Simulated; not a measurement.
Structure relaxation of BPt₃

Theory: DFT PBE, scalar-relativistic, plane waves, PAW. Cutoff 420 eV, Γ-centred k mesh, Gaussian smearing, no spin polarisation in the final step.

BPt₃ was placed on the A15 structure type (Pm-3n, No. 223), with B in place of Si, Pt in place of Cr, at a guessed volume.

```
CELL_PARAMETERS angstrom
4.99413 0.00000 0.00000
0.00000 4.99413 0.00000
0.00000 0.00000 4.99413
ATOMIC_POSITIONS crystal
B 0.00000 0.00000 0.00000
B 0.50000 0.50000 0.50000
Pt 0.00000 0.50000 0.25000
Pt 0.00000 0.50000 0.75000
Pt 0.25000 0.00000 0.50000
Pt 0.75000 0.00000 0.50000
Pt 0.50000 0.75000 0.00000
Pt 0.50000 0.25000 0.00000
```

Steps on the 4×4×4 mesh (8 atoms). 5 of 5 steps are shown, and the free energy counts from the last. Trial steps that were taken back and renewals of the plane-wave basis can be among the rows.

| step | ΔF (meV/atom) | V (Å³/atom) | P (GPa) |
| --- | --- | --- | --- |
| 1 | 35.3 | 15.57 | -11.13 |
| 2 | 78.4 | 13.40 | 22.91 |
| 3 | 0.8 | 14.79 | -2.33 |
| 4 | -0.5 | 14.62 | -0.03 |
| 5 | 0.0 | 14.62 | -0.02 |

A final relaxation ran on a 8×8×8 mesh. The relaxed crystal, Pm-3n (No. 223):

```
B Pt
1.0
     4.88984    0.00000    0.00000
     0.00000    4.88984    0.00000
     0.00000    0.00000    4.88984
B Pt
2 6
Cartesian
  0.0000 0.0000 0.0000
  2.4449 2.4449 2.4449
  0.0000 2.4449 1.2225
  0.0000 2.4449 3.6674
  1.2225 0.0000 2.4449
  3.6674 0.0000 2.4449
  2.4449 3.6674 0.0000
  2.4449 1.2225 0.0000
```

* Volume per atom: 14.61 Å³
* Density: 16.93 g/cm³
* Energy over the elements: 0.99 eV/atom
* Gap on the 8×8×8 mesh: 0 eV (a metal)

The zero of energy is the elements' standard structures at the same level; no fitted shifts are applied.

The final run used a 8×8×8 mesh on its 8-atom cell and 0.10 eV smearing. The k mesh leaves about 4 meV/atom of noise in metals. Spin–orbit coupling is left out.

Symmetry constrained the relaxation, so the result can be a saddle point.

Cost: 3 runs of about 1.6 core-minutes in all, on Arm Neoverse V1 (shared hosts).